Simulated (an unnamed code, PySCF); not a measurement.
System: CH₇N₂Si, charge 0, multiplicity 2. It need not be the lowest isomer of its formula. SMILES: C[Si](N)N
Coordinates optimised at B3LYP-D3(BJ)/def2-TZVP (unnamed code):
```
Si
N 1 1.7223
H 2 1.0050 1 123.32
H 2 1.0086 3 113.12 1 168.77
N 1 1.7334 2 105.34 3 147.65
H 5 1.0089 1 119.89 2 -59.76
H 5 1.0090 6 110.72 1 145.97
C 1 1.8885 2 114.71 3 -96.86
H 8 1.0907 1 110.55 2 60.85
H 8 1.0922 9 107.96 1 -122.03
H 8 1.0944 9 108.36 10 -117.70
```
Charge 0, spin multiplicity 2.


Wanted: enthalpy of formation at 298 K (from the atomisation energy, B3LYP-D3(BJ)/def2-TZVP harmonic zero-point and thermal terms from PySCF, and the atoms' enthalpies of formation in the G2/97 table, which holds older values for B and Si; no spin-orbit terms, and no core term in the frozen-core levels), in kcal/mol. Cores are frozen in the correlated levels unless marked. Open shells are spin-unrestricted. Spin-orbit coupling is left out. No relativistic terms. The coupled-cluster limit lacks core correlation, which all-electron functionals hold. CBS marks a two-point X^-3 extrapolation of the correlation energy; Hartree-Fock from the larger set.

| level | program | enthalpy of formation at 298 K (kcal/mol) | minus last row |
|---|---|---|---|
| HF/aug-cc-pV(T+d)Z | unnamed code | 259.6 | 269.8 |
| r2SCAN-D3(BJ)/def2-TZVPD | unnamed code + dftd3 | -9.3 | 0.9 |
| PBE0-D4/def2-TZVPD | unnamed code + dftd4 | -10.3 | -0.1 |
| HSE06-D3(BJ)/def2-TZVPD | unnamed code + dftd3 | -10.5 | -0.3 |
| CAM-B3LYP/def2-TZVPD | unnamed code | -14.2 | -4.0 |
| MP2/6-31G* | unnamed code | 100.5 | 110.7 |
| MP2/CBS(cc-pV(T+d)Z,cc-pV(Q+d)Z) | unnamed code | -18.9 | -8.7 |
| SCS-MP2/6-31G* | unnamed code | 102.6 | 112.8 |
| SCS-MP2/aug-cc-pV(D+d)Z | unnamed code | 54.9 | 65.1 |
| SCS-MP2/cc-pV(D+d)Z | unnamed code | 78.9 | 89.1 |
| CCSD/aug-cc-pV(D+d)Z | unnamed code | 74.3 | 84.5 |
| CCSD(T)/STO-3G | unnamed code | 55.0 | 65.2 |
| CCSD(T)/aug-cc-pV(D+d)Z | unnamed code | 64.2 | 74.4 |
| CCSD(T)/cc-pVTZ | unnamed code | 22.7 | 32.9 |
| CCSD(T)/CBS(cc-pV(T+d)Z,cc-pV(Q+d)Z) | unnamed code | -10.2 | 0.0 |
